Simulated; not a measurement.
# One shape, several levels: CHO2 (SMILES [O]C=O)

Aim: a comparison of 6 runs (U-wB97M-V/STO-3G, U-wB97X/STO-3G, UCAM-B3LYP/STO-3G, UPBE/STO-3G, UMP2/STO-3G, UCCSDT(Q)/STO-3G) of CHO2. 

Program for the calculation: unnamed code.

54 further runs of the same task are left out: 9 that didn't finish, 45 set aside as unsound or not needed.

**1. The structure to begin with**

The species is CHO2 (4 atoms), meant as a doublet with charge 0. As SMILES, `[O]C=O`. The C2–O1 distance was set to 1.518 Å, away from the relaxed value.

Bond lengths: O1–C2 1.518 Å, C2–O3 1.215 Å, C2–H4 1.171 Å. Angles: O1–C2–O3 145.7°, O1–C2–H4 107.1°, O3–C2–H4 107.1°.

**2. The energy at U-wB97M-V/STO-3G (run 1)**

Contents of run.yaml:

```yaml
crystal:
  periodic: [false, false, false]
  atoms:
    - symbol: O
      position_ang: [-1.422742, 0.074674, 0.584622]
    - symbol: C
      position_ang: [-0.004500, -0.097700, 0.071000]
    - symbol: O
      position_ang: [1.014500, -0.755200, 0.138000]
    - symbol: H
      position_ang: [0.184800, 0.752600, -0.711300]
basis:
  gaussian: {orbitals: STO-3G}
magnetization: {spin_polarized: true, initial_magnetization: 1}
hamiltonian: {xc: {name: wB97M-V}}
accuracy: high
```

The run is started by

```
$ dft run run.yaml --threads 1 --pin off --max-ram 2610MiB --events-out events.jsonl --progress --plain --runs-dir runs
```

The log of the run:

```text
Warning: RAYON_NUM_THREADS=1 ignored (pool sized by the plan → 1); use --threads N
Functional definition: wB97M-V
  name "wB97M-V"
  parameter omega = 0.3/bohr
  parameter cx = 0.15
  parameter cx01 = 1.007
  parameter cx10 = 0.259
  parameter css00 = 0.443
  parameter css04 = -1.437
  parameter css10 = -4.535
  parameter css20 = -3.390
  parameter css43 = 4.278
  parameter cos00 = 1.000
  parameter cos10 = 1.358
  parameter cos20 = 2.924
  parameter cos21 = -8.812
  parameter cos60 = -1.390
  parameter cos61 = 9.142
  parameter b = 6.0
  parameter c = 0.01
  gx(w, u) = 1 - cx + cx01*u + cx10*w
  gss(w, u) = css00 + css04*u^4 + css10*w + css20*w^2 + css43*w^4*u^3
  gos(w, u) = cos00 + cos10*w + (cos20 + cos21*u)*w^2 + (cos60 + cos61*u)*w^6
  exchange = spin_sum(e_x_unif_sr(omega)*gx(b97_w, b97_u_x)) + cx*exact_x_sr(omega) + exact_x_lr(omega)
  correlation = spin_sum(e_c_pw_mod_same_spin*gss(b97_w, b97_u_same))
      + integral(e_c_pw_mod_opposite_spin*gos(b97_w_opposite, b97_u_opposite)) + vv10(b, c)
272 factors; integrals over basis functions are off by at most 2.3e-8 eV
126 factors; integrals over basis functions are off by at most 1.2e-9 eV
mean field evaluation 1: about -5068.3397 eV, gradient 2.7e1 eV
mean field evaluation 2: about -5059.2790 eV, gradient 5.2e1 eV
mean field evaluation 4: about -5073.4786 eV, gradient 5.2e0 eV
mean field evaluation 8: about -5074.1741 eV, gradient 2.2e0 eV
mean field evaluation 16: about -5074.2399 eV, gradient 3.7e-3 eV
mean field evaluation 32: about -5074.2399 eV, gradient 4.1e-7 eV
mean field -5074.23987465 eV, -186.4748759501 hartree, gradient 1.4e-8 eV, S^2 0.755736; 2 other end points of the search recorded, 0 dependent functions left out
reference -5074.23987605 eV, -186.4748760014 hartree; 12, 11 occupied and 4, 5 virtual orbitals, 272 factors
Total energy: -5074.23987605 eV, -186.4748760014 hartree
```

Run time: 20 s. Hardware: 1 thread of Intel Xeon Platinum 8259CL at 2.50GHz (Skylake/Cascade Lake), shared host; peak memory 0.41 GiB.

**3. The energy at U-wB97X/STO-3G (run 2)**

Contents of run.yaml:

```yaml
crystal:
  periodic: [false, false, false]
  atoms:
    - {symbol: O, position_ang: [-1.422742, 0.074674, 0.584622]}
    - {symbol: C, position_ang: [-0.004500, -0.097700, 0.071000]}
    - {symbol: O, position_ang: [1.014500, -0.755200, 0.138000]}
    - {symbol: H, position_ang: [0.184800, 0.752600, -0.711300]}
basis:
  gaussian: {orbitals: STO-3G}
magnetization: {spin_polarized: true, initial_magnetization: 1}
accuracy: high
hamiltonian: {xc: {name: wB97X}}
```

The run is started by

```
$ dft run run.yaml --threads 1 --pin off --max-ram 2610MiB --events-out events.jsonl --progress --plain --runs-dir runs
```

The log of the run, cut to the lines that bear on the results:

```text
Warning: RAYON_NUM_THREADS=1 ignored (pool sized by the plan → 1); use --threads N
Functional definition: wB97X
  name "wB97X"
[...]
      + exact_x_lr(omega)
[...]
      + integral(e_c_pw_opposite_spin*poly(b97_u_opposite, 1, cos1, cos2, cos3, cos4))
272 factors; integrals over basis functions are off by at most 2.3e-8 eV
126 factors; integrals over basis functions are off by at most 1.2e-9 eV
[...]
mean field -5073.52211845 eV, -186.4484988964 hartree, gradient 8.8e-8 eV, S^2 0.756597; 2 other end points of the search recorded, 0 dependent functions left out
reference -5073.52211752 eV, -186.4484988620 hartree; 12, 11 occupied and 4, 5 virtual orbitals, 272 factors
Total energy: -5073.52211752 eV, -186.4484988620 hartree
```

It took 9.9 s on 1 thread of Intel Xeon Platinum 8259CL at 2.50GHz (Skylake/Cascade Lake), shared host; peak memory 0.33 GiB.

Run 3 isn't shown in full; the table further down has it.

**4. A single-point energy at UPBE/STO-3G (run 4)**

Contents of job.yaml:

```yaml
basis:
  gaussian:
    orbitals: STO-3G
crystal:
  periodic: [false, false, false]
  atoms:
    - {symbol: O, position_ang: [-1.422742, 0.074674, 0.584622]}
    - {symbol: C, position_ang: [-0.004500, -0.097700, 0.071000]}
    - {symbol: O, position_ang: [1.014500, -0.755200, 0.138000]}
    - {symbol: H, position_ang: [0.184800, 0.752600, -0.711300]}
magnetization:
  spin_polarized: true
  initial_magnetization: 1
hamiltonian:
  xc: {name: PBE}
accuracy: high
```

The run is started by

```
$ dft run job.yaml --threads 1 --pin off --max-ram 2610MiB --events-out events.jsonl --progress --plain --runs-dir runs
```

The log of the run:

```text
Warning: RAYON_NUM_THREADS=1 ignored (pool sized by the plan → 1); use --threads N
Functional definition: PBE
  name "PBE"
  parameter kappa = 0.804
  parameter beta = 0.06672455060314922
  exchange = pbe_x(kappa = kappa, mu = beta*pi^2/3)
  correlation = pbe_c(beta = beta)
272 factors; integrals over basis functions are off by at most 2.3e-8 eV
mean field evaluation 1: about -5067.2766 eV, gradient 1.7e1 eV
mean field evaluation 2: about -5025.7586 eV, gradient 8.2e1 eV
mean field evaluation 4: about -5068.1596 eV, gradient 1.4e1 eV
mean field evaluation 8: about -5069.3586 eV, gradient 5.4e-1 eV
mean field evaluation 16: about -5069.2939 eV, gradient 1.8e-4 eV
mean field evaluation 32: about -5069.0821 eV, gradient 1.7e0 eV
mean field -5069.29389020 eV, -186.2931143739 hartree, gradient 8.5e-8 eV, S^2 0.754458; 4 other end points of the search recorded, 0 dependent functions left out
reference -5069.29389132 eV, -186.2931144153 hartree; 12, 11 occupied and 4, 5 virtual orbitals, 272 factors
Total energy: -5069.29389132 eV, -186.2931144153 hartree
```

It took 1.7 s on 1 thread of Intel Xeon Platinum 8259CL at 2.50GHz (Skylake/Cascade Lake), shared host; peak memory 0.13 GiB.

Run 5 isn't shown in full; the table further down has it.

**5. A single-point energy at UCCSDT(Q)/STO-3G (run 6)**

Contents of in.yaml:

```yaml
crystal:
  periodic: [false, false, false]
  atoms:
    - symbol: O
      position_ang: [-1.422742, 0.074674, 0.584622]
    - symbol: C
      position_ang: [-0.004500, -0.097700, 0.071000]
    - symbol: O
      position_ang: [1.014500, -0.755200, 0.138000]
    - symbol: H
      position_ang: [0.184800, 0.752600, -0.711300]
basis:
  gaussian: {orbitals: STO-3G}
magnetization: {spin_polarized: true, initial_magnetization: 1}
accuracy: high
correlation: {method: ccsdt_q, frozen_orbitals: {C: 1, H: 0, O: 1}}
scf: {omitted_lower_state_checks: [cluster_reference, increment]}
```

The run is started by

```
$ dft run in.yaml --threads 1 --pin off --max-ram 2610MiB --events-out events.jsonl --progress --plain --runs-dir runs
```

The log of the run:

```text
Warning: RAYON_NUM_THREADS=1 ignored (pool sized by the plan → 1); use --threads N
[... 16 lines left out ...]
3 core orbitals not correlated: weight in the atoms' cores, before any rotation towards them, 1.000 or more for the frozen orbitals, at most 0.000 for the correlated occupied ones
[... 52 lines left out ...]
Total energy: -5054.39289438 eV, -185.7455128780 hartree
Checks for a lower state left out: cluster_reference, increment
```

It took 2.9 s on 1 thread of Intel Xeon Platinum 8259CL at 2.50GHz (Skylake/Cascade Lake), shared host; peak memory 0.13 GiB.

**6. The series**

| run | level | frozen core orbitals | energy (Eh) | ⟨S²⟩ | wall time |
| --- | --- | --- | --- | --- | --- |
| 1 | U-wB97M-V/STO-3G | – | -186.474876 | 0.756 | 20 s |
| 2 | U-wB97X/STO-3G | – | -186.448499 | 0.757 | 9.9 s |
| 3 | UCAM-B3LYP/STO-3G | – | -186.381878 | 0.755 | 2.2 s |
| 4 | UPBE/STO-3G | – | -186.293114 | 0.754 | 1.7 s |
| 5 | UMP2/STO-3G | 3 | -185.684621 | 1.108 | 0.46 s |
| 6 | UCCSDT(Q)/STO-3G | 3 | -185.745513 | 1.108 | 2.9 s |

**7. Outcome**

| quantity | value |
| --- | --- |
| run 6: total energy | -185.74551 Eh |
| run 6: correlation energy (3 core orbitals frozen) | -163.5 mEh |
| run 6: ⟨S²⟩ of the reference determinant | 1.108 |
| run 6: T1 diagnostic | 0.052 |

**Reading.** Totals of different functionals can't be ranked against each other. In runs 1, 2, 3, 4, 5, 6 the basis is minimal, so the values are rough. Spin contamination of the reference: run 5 ⟨S²⟩ = 1.11, run 6 ⟨S²⟩ = 1.11. All runs together took 37 s, the longest 20 s.
